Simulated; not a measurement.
Input for the program: R-r2SCAN/def2-TZVPPD on NH3 (SMILES N). Files ending in .json are basis or fitting sets from the Basis Set Exchange.

Input:
```yaml
crystal:
  periodic: [false, false, false]
  atoms:
    - {symbol: N, position_ang: [-0.20289106, -0.03619853, 0.25073189]}
    - {symbol: H, position_ang: [0.01978596, 0.13166488, 1.23082627]}
    - {symbol: H, position_ang: [0.61315511, -0.45501647, -0.18129993]}
    - {symbol: H, position_ang: [-0.33970917, 0.86601874, -0.19108999]}
basis:
  gaussian:
    orbitals: def2-TZVPPD.json
hamiltonian:
  xc: {name: r2SCAN}
scf: {lower_state_search: off}
```

It printed:

```
WARN dft: RAYON_NUM_THREADS=2 ignored (pool sized by the plan → 2); use --threads N
Functional definition: r2SCAN
these checks for a lower state are left out or cut short: stability, starts, cluster_reference, orbital_swaps, neighbouring_geometries, increment
integrals: 0.01 GiB planned
356 factors; their error is unknown
mean field: 0.16 GiB planned
mean field evaluation 1: about -1532.0150 eV, gradient 6.1e1 eV
mean field evaluation 2: about -1519.4800 eV, gradient 9.1e1 eV
mean field evaluation 4: about -1538.8023 eV, gradient 9.3e-1 eV
mean field evaluation 8: about -1538.7976 eV, gradient 3.0e-2 eV
mean field -1538.79764534 eV, -56.5497704317 hartree, gradient 7.1e-7 eV, S^2 0.000000; 0 other end points of the search recorded, 0 dependent functions left out
reference -1538.79765332 eV, -56.5497707249 hartree; 5, 5 occupied and 83, 83 virtual orbitals, 356 factors
Total energy: -1538.79765332 eV, -56.5497707249 hartree
Checks for a lower state left out: stability, starts, cluster_reference, orbital_swaps, neighbouring_geometries, increment
```

The run converged.

Cost: roughly 0.27 core-seconds.
